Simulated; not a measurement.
Stretching the C1–H2 bond in CH2 (SMILES [CH2]) (multiplicity 3 held, fragments rigid). Energies count from the point at 1.078 Å.
Geometry at that point (charge 0, multiplicity 3):
```xyz
3

C      0.000     0.103     0.000
H     -0.995    -0.313     0.000
H      0.997    -0.306     0.000
```

U- levels take the lowest unrestricted solution at each point, which mixes spins at long bonds. Active spaces are followed from a long bond inwards. Curves can end on different states.

Frozen-core correlation.

Codes used: the program. Each number belongs to the level named beside it.

**Question.** What energy at R = 3.450 Å does U-MP2/cc-pVTZ give?

**Answer.** 493 kJ/mol

**Question.** Give the energy at R = 3.450 Å at the level FIC-MRCISD+Q on CASSCF(4,4)/cc-pVTZ.

**Answer.** 440 kJ/mol

**Question.** What is the computed energy at R = 3.450 Å (U-r2SCAN/cc-pVTZ)?

**Answer.** 476 kJ/mol

Doubts at one or more of the structures used: a spin-contaminated determinant (U-r2SCAN/cc-pVTZ, U-MP2/cc-pVTZ).
